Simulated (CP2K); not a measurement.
**CH5O+ (SMILES C[OH2+]): PM3**

What is the vertical electron affinity of CH5O+ at PM3? 

The results are computed with CP2K 2026.2.

3 further runs of the same task are left out: 1 that didn't finish, 2 set aside as unsound or not needed.

### Step 1. Starting point

The species is CH5O+ (7 atoms), meant as a singlet with charge +1. SMILES: `C[OH2+]`. The shape is that of a PBE0-D4/def2-TZVP optimisation.

Bond lengths: C1–O2 1.498 Å, C1–H3 1.086 Å, C1–H4 1.086 Å, C1–H5 1.087 Å, O2–H6 0.974 Å, O2–H7 0.974 Å. Angles: C1–O2–H6 114.4°, C1–O2–H7 114.4°, O2–C1–H3 104.9°, O2–C1–H4 104.9°, O2–C1–H5 108.6°, H6–O2–H7 110.3°, H3–C1–H4 111.4°, H3–C1–H5 113.1°, H4–C1–H5 113.1°.

### Step 2. Energy and forces at PM3

The input, qs.inp:

```
&FORCE_EVAL
    METHOD Quickstep
    &DFT
        CHARGE 1
        MULTIPLICITY 1
        &QS
            METHOD PM3
            EPS_DEFAULT 1.0E-10
            &SE
                &COULOMB
                    CUTOFF [angstrom] 50
                    RC_RANGE [angstrom] 0
                &END COULOMB
                &EXCHANGE
                    CUTOFF [angstrom] 50
                    RC_RANGE [angstrom] 0
                &END EXCHANGE
            &END SE
        &END QS
        &POISSON
            PERIODIC NONE
            POISSON_SOLVER ANALYTIC
        &END POISSON
        &SCF
            SCF_GUESS ATOMIC
            EPS_SCF 1.0E-06
            MAX_SCF 40
            &OT ON
                MINIMIZER DIIS
                PRECONDITIONER FULL_ALL
            &END OT
            &OUTER_SCF
                EPS_SCF 1.0E-06
                MAX_SCF 10
            &END OUTER_SCF
        &END SCF
        &PRINT
            &MOMENTS
                PERIODIC F
                REFERENCE COM
                MAX_MOMENT 1
            &END MOMENTS
            &MO_CUBES
                NLUMO 5
                NHOMO -1
                WRITE_CUBE F
            &END MO_CUBES
            &HIRSHFELD OFF
            &END HIRSHFELD
        &END PRINT
    &END DFT
    &SUBSYS
        &CELL
            ABC [angstrom] 10.7 10.9 10.1
            PERIODIC NONE
        &END CELL
        &COORD
            C     -0.310200    -0.443600    -0.333100
            O      0.309300     0.508700     0.643200
            H     -0.013400    -1.429700     0.011600
            H     -1.380700    -0.292600    -0.230000
            H      0.059900    -0.210100    -1.328200
            H      0.058900     1.440400     0.510200
            H      1.276200     0.426900     0.726300
        &END COORD
        &TOPOLOGY
            &CENTER_COORDINATES
            &END CENTER_COORDINATES
        &END TOPOLOGY
    &END SUBSYS
    &PRINT
        &FORCES ON
        &END FORCES
    &END PRINT
&END FORCE_EVAL

&GLOBAL
    PROJECT_NAME qs
    RUN_TYPE ENERGY_FORCE
    PRINT_LEVEL MEDIUM
&END GLOBAL
```

The run is started by

```console
$ OMP_NUM_THREADS=1 cp2k.psmp -i qs.inp > qs.out 2>&1
```

Standard output:

```text
CP2K| version string:                                       CP2K version 2026.2
[...]
 GLOBAL| Method name                                                        CP2K
[...]
 GLOBAL| Run type                                                   ENERGY_FORCE
[...]
                             - Atoms:                                          7
[...]
                             - Spherical basis functions:                     13
[...]
 Number of electrons:                                                         14
[...]
     1 OT DIIS     0.15E+00    0.0     0.51745648       -14.2481255811 -1.42E+01
[...]
     5 OT DIIS     0.15E+00    0.0     0.00000025       -17.6530481929 -2.78E-11
  *** SCF run converged in     5 steps ***
  Core-core repulsion energy [eV]:                            675.16961981294605
  Core Hamiltonian energy [eV]:                              -738.29387625016750
  Two-electron integral energy [eV]:                         -834.47922835383974
  Electronic energy [eV]:                                   -1155.53349042708760
  Total energy [eV]:                                         -480.36387061414138
  Atomic reference energy [eV]:                               487.22872406646610
  Heat of formation [kcal/mol]:                               158.30729393896834
[...]
 SE_DIPOLE| Moment [Debye]         -1.34894986      -1.58275388       0.17560939
 SE_DIPOLE| Derivative [a.u.]       0.00000000       0.00000000       0.00000000
 *** WARNING in qs_scf_post_se.F:140 :: Printing of MO cube files not ***
 *** implemented for Semi-Empirical method.                           ***
 ENERGY| Total FORCE_EVAL ( QS ) energy [hartree]            -17.653048192859085
 FORCES| Atomic forces [hartree/bohr]
 FORCES|   Atom     x               y               z               |f|
 FORCES|      1  1.07084714E-02  1.31308197E-02  1.14022234E-03   1.69820462E-02
 FORCES|      2 -5.10288004E-03 -2.77424662E-03  1.58414753E-02   1.68727049E-02
 FORCES|      3  3.52370397E-03 -5.21388248E-03  3.32767587E-03   7.11860146E-03
 FORCES|      4 -6.25172250E-03  2.94731976E-03  1.59238944E-03   7.09270273E-03
 FORCES|      5  8.35513458E-04 -2.27939911E-04 -5.82716078E-03   5.89116644E-03
 FORCES|      6 -1.01490689E-03 -4.62827508E-03 -7.88874275E-03   9.20234908E-03
 FORCES|      7 -2.69817938E-03 -3.23379534E-03 -8.18585943E-03   9.20575358E-03
 FORCES| Sum    -1.59594560E-16 -2.42861287E-16 -9.36750677E-17
 FORCES| Total atomic force                                       3.05331044E-16
[...]
```

Run time: 1.1 s. Hardware: 1 thread of Intel Xeon 6975P-C (Granite Rapids), shared host; peak memory 0.18 GiB.

### Step 3. Doublet neutral CH5O, same level

The input, molecule.inp:

```
&GLOBAL
   PROJECT_NAME molecule
   RUN_TYPE ENERGY_FORCE
   PRINT_LEVEL MEDIUM
&END GLOBAL

&FORCE_EVAL
   METHOD QUICKSTEP
   &DFT
      MULTIPLICITY 2
      UKS T
      &QS
         METHOD PM3
         EPS_DEFAULT 1.0E-10
         &SE
            &COULOMB
               CUTOFF [angstrom] 50
               RC_RANGE [angstrom] 0
            &END COULOMB
            &EXCHANGE
               CUTOFF [angstrom] 50
               RC_RANGE [angstrom] 0
            &END EXCHANGE
         &END SE
      &END QS
      &POISSON
         PERIODIC NONE
         POISSON_SOLVER ANALYTIC
      &END POISSON
      &SCF
         SCF_GUESS ATOMIC
         EPS_SCF 1.0E-06
         MAX_SCF 80
         ADDED_MOS 8
         &DIAGONALIZATION
            ALGORITHM STANDARD
         &END DIAGONALIZATION
         &MIXING
            METHOD DIRECT_P_MIXING
            ALPHA 0.4
         &END MIXING
      &END SCF
      &PRINT
         &MOMENTS
            PERIODIC F
            REFERENCE COM
            MAX_MOMENT 1
         &END MOMENTS
         &MO ON
            ENERGIES T
            OCCUPATION_NUMBERS T
            NDIGITS 6
            &EACH
               QS_SCF 0
            &END EACH
            ADD_LAST NUMERIC
         &END MO
         &HIRSHFELD OFF
         &END HIRSHFELD
      &END PRINT
   &END DFT
   &SUBSYS
      &CELL
         ABC 10.7 10.9 10.1
         PERIODIC NONE
      &END CELL
      &COORD
         C     -0.310200    -0.443600    -0.333100
         O      0.309300     0.508700     0.643200
         H     -0.013400    -1.429700     0.011600
         H     -1.380700    -0.292600    -0.230000
         H      0.059900    -0.210100    -1.328200
         H      0.058900     1.440400     0.510200
         H      1.276200     0.426900     0.726300
      &END COORD
      &TOPOLOGY
         &CENTER_COORDINATES
         &END CENTER_COORDINATES
      &END TOPOLOGY
   &END SUBSYS
   &PRINT
      &FORCES ON
      &END FORCES
   &END PRINT
&END FORCE_EVAL
```

The run is started by

```console
$ OMP_NUM_THREADS=1 cp2k.psmp -i molecule.inp > molecule.out 2>&1
```

Standard output:

```text
CP2K| version string:                                       CP2K version 2026.2
[...]
 GLOBAL| Method name                                                        CP2K
[...]
 GLOBAL| Run type                                                   ENERGY_FORCE
[...]
 *** WARNING in qs_environment.F:2191 :: More ADDED_MOs requested for beta ***
 *** spin than available.                                                  ***
 *** WARNING in qs_environment.F:2210 :: More added MOs requested than     ***
 *** available. The full set of unoccupied MOs will be used. Use           ***
 *** 'ADDED_MOS -1' to always use all available MOs and to get rid of this ***
[...]
                             - Atoms:                                          7
[...]
                             - Spherical basis functions:                     13
[...]
 Number of electrons:                                                          8
[...]
     1 P_Mix/Diag. 0.40E+00    0.0     0.44198411       -13.9821772242 -1.40E+01
[...]
    17 DIIS/Diag.  0.27E-06    0.0     0.00000044       -17.9068609171 -1.55E-11
  *** SCF run converged in    17 steps ***
  Core-core repulsion energy [eV]:                            675.16961981294605
  Core Hamiltonian energy [eV]:                              -756.93421330259594
  Two-electron integral energy [eV]:                         -811.01174518302923
  Electronic energy [eV]:                                   -1162.44008589411055
  Total energy [eV]:                                         -487.27046608116456
  Atomic reference energy [eV]:                               487.22872406646610
  Heat of formation [kcal/mol]:                                -0.96259380281974
[...]
 SE_DIPOLE| Moment [Debye]         -0.44404970      -0.50293918       0.14243725
 SE_DIPOLE| Derivative [a.u.]       0.00000000       0.00000000       0.00000000
 ENERGY| Total FORCE_EVAL ( QS ) energy [hartree]            -17.906860917101966
 FORCES| Atomic forces [hartree/bohr]
 FORCES|   Atom     x               y               z               |f|
 FORCES|      1 -7.06209769E-03 -8.81603401E-03 -1.69771163E-03   1.14226925E-02
 FORCES|      2  5.45011057E-03  6.68800933E-03  7.68205960E-04   8.66159999E-03
 FORCES|      3 -1.79260260E-03 -4.66464228E-03 -4.70182892E-03   6.86145078E-03
 FORCES|      4 -3.21929965E-03 -3.45029851E-03 -4.96504257E-03   6.84982465E-03
 FORCES|      5 -3.36784462E-03 -4.90765942E-03 -4.06637657E-03   7.20853083E-03
 FORCES|      6 -1.00383299E-02  2.00950306E-02  4.66167580E-03   2.29414373E-02
 FORCES|      7  2.00300639E-02 -4.94440574E-03  1.00010779E-02   2.29275417E-02
 FORCES| Sum    -4.16333634E-16 -1.04083409E-16 -5.62050406E-16
 FORCES| Total atomic force                                       7.07154658E-16
[...]
```

It took 0.9 s on 1 thread of Intel Xeon 6975P-C (Granite Rapids), shared host; peak memory 0.18 GiB.

### Step 4. What came out

At PM3:

| quantity | value |
| --- | --- |
| singlet CH5O+: total energy | -17.65305 Eh |
| singlet CH5O+: heat of formation at this unrelaxed shape | 158.3 kcal/mol |
| singlet CH5O+: largest force on an atom | 0.873 eV/Å |
| doublet neutral CH5O: total energy | -17.90686 Eh |
| doublet neutral CH5O: dipole moment | 0.69 D |
| doublet neutral CH5O: HOMO energy (highest over α and β) | -7.20 eV |
| doublet neutral CH5O: LUMO energy (lowest over α and β) | 2.81 eV |
| doublet neutral CH5O: heat of formation at this unrelaxed shape | -1.0 kcal/mol |
| doublet neutral CH5O: largest force on an atom | 1.180 eV/Å |
| vertical electron affinity (to the doublet neutral) | 6.907 eV |

What this shows: At fixed nuclei the extra electron is bound by 6.91 eV (666 kJ/mol). The largest force (singlet CH5O+) is 0.87 eV/Å: the shape isn't a stationary point for this species at this level. 
